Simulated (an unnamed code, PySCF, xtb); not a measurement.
Breaking the O3–H5 bond in CH2O2 (SMILES O=CO) (multiplicity 1 held, fragments rigid). Energies count from the point at 0.972 Å.
Geometry at that point (charge 0, multiplicity 1):
```xyz
5

O     -0.6135     0.9760     0.1578
C     -0.3736    -0.1900     0.0351
O      0.8480    -0.7119    -0.1686
H     -1.1167    -0.9967     0.0714
H      1.4829     0.0235    -0.1960
```

R- and RO- levels are restricted; in cc, def2 and unpolarised 6-31G sets they are followed outwards from rest. Unrestricted levels (U-) break spin symmetry where that is lower. Curves can end on different states.

Rows in 6-31G* carry no dispersion term and start afresh at each structure (6-31G* with six Cartesian d functions).

The values were computed with the unnamed code; PySCF for 6-31G* rows; xtb for the GFN methods. Values without a source in brackets are computed. The GFN methods have no spin term and hold the electronic entropy of 300 K.

### Question
One of these levels gives 350.9 kJ/mol for the energy at R = 3.110 Å. Which?
A. U-HF/6-31G*
B. R-r2SCAN/cc-pVTZ
C. GFN2-xTB

### Answer
A, U-HF/6-31G*. The others give 527.5 (GFN2-xTB), 627.1 (R-r2SCAN/cc-pVTZ)

Doubts at one or more of the structures used: a spin-contaminated determinant (U-HF/6-31G*); a restricted determinant that unrestricted orbitals would lower (R-r2SCAN/cc-pVTZ).
